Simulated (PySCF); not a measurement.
The geometry has D12h symmetry (within 0.05 Å) and had no frequency check at the DFT level, so a distortion to lower symmetry isn't ruled out.

Delta-SCF ions had no search for a lower state. Excitations are Tamm–Dancoff values on a coarser integration grid. The basis has no diffuse functions, so Rydberg states are missing or too high.

Cartesian coordinates (Å):
```xyz
24

C     -4.7673     1.3512    -0.0075
C     -4.2901     2.4795    -0.0069
C     -3.4531     3.5538    -0.0057
C     -2.4756     4.2924    -0.0042
C     -1.2136     4.8042    -0.0023
C      0.0022     4.9551    -0.0004
C      1.3511     4.7673     0.0017
C      2.4795     4.2900     0.0035
C      3.5537     3.4530     0.0052
C      4.2923     2.4755     0.0064
C      4.8041     1.2135     0.0073
C      4.9551    -0.0023     0.0077
C      4.7674    -1.3511     0.0075
C      4.2902    -2.4795     0.0068
C      3.4531    -3.5538     0.0056
C      2.4756    -4.2924     0.0042
C      1.2136    -4.8042     0.0023
C     -0.0022    -4.9550     0.0004
C     -1.3511    -4.7672    -0.0017
C     -2.4794    -4.2900    -0.0035
C     -3.5537    -3.4530    -0.0052
C     -4.2923    -2.4755    -0.0064
C     -4.8042    -1.2135    -0.0073
C     -4.9551     0.0023    -0.0077
```
Charge 0, spin multiplicity 1.

Question: Predict the T1 excitation (TDA), HOMO, vertical ionisation energy (Delta-SCF), vertical electron affinity (Delta-SCF), S1 excitation (TDA), total energy, S1–T1 gap (TDA) and HOMO–LUMO gap from PySCF with PBE0-D3(BJ)/def2-SVP // CAM-B3LYP-D3(BJ)/def2-SVP.

Answer: 
```
Quantity                                       Value
--------------------------------------  ------------
T1 excitation (TDA)                          1.35 eV
HOMO                                        -6.51 eV
vertical ionisation energy (Delta-SCF)       7.63 eV
vertical electron affinity (Delta-SCF)       2.82 eV
S1 excitation (TDA)                          1.67 eV
total energy                            -912.0781 Ha
S1–T1 gap (TDA)                              0.31 eV
HOMO–LUMO gap                                2.58 eV
```
